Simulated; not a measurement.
Chalcopyrite AgAlS2, treated with r²SCAN (PAW).

Numerical settings: plane-wave cutoff 560 eV, 8×8×8 k mesh, Fermi–Dirac smearing 0.01 eV, no spin polarisation, scalar-relativistic PAW data made under PBE.

The volume scan:

```tsv
V (Å³/atom)	E − E_lowest (meV/atom)	P (GPa)
20.379	8.04	3.15
20.804	1.93	1.49
21.228	0.00	-0.01
21.653	1.79	-1.33
22.077	6.90	-2.51
```

Problem. What bulk modulus B0 and pressure derivative B′ does a third-order Birch–Murnaghan fit give?

Solution. V0 = 21.228 Å³/atom, B0 = 70.1 GPa, B′ = 4.7 (fit to the energies at full precision).

Shape and atoms are relaxed at each volume.

Note: the bulk modulus comes from volumes at which shape and atoms were relaxed.

The result took about 25 core-minutes (a rough figure).
